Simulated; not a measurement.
A calculation on 1T (CdI2-type) TiTe2 returned lattice constant a 3.785 Å, lattice parameter c 7.037 Å, formation enthalpy -0.841 eV/atom.

Question: Which level of theory produced these numbers?
A) PBEsol-D3(BJ)
B) RPBE
C) PBE
D) PBE0

Answer: D, PBE0

The others give: RPBE 3.811 Å, 9.125 Å, -0.707 eV/atom; PBE 3.764 Å, 6.962 Å, -0.702 eV/atom; PBEsol-D3(BJ) 3.618 Å, 6.224 Å, -0.724 eV/atom.

Unless a cell is named, each level is at its own relaxed cell (PBE 28.48, PBE0 29.11, PBEsol-D3(BJ) 23.53, RPBE 38.25 Å³/atom).

Caveats: an element that serves as reference has a cell well above its measured volume (RPBE); for a layered or molecular solid the relaxed cell lies over 5 % above the published volume, where the minimum can be shallow (RPBE, PBE, PBE0); the cell comes from a level without a dispersion term, which matters for the spacing of layers, chains or molecules (RPBE, PBE, PBE0). The program's density-functional and Hartree–Fock values are scalar-relativistic unless marked +SOC, with PAW data made under PBE.
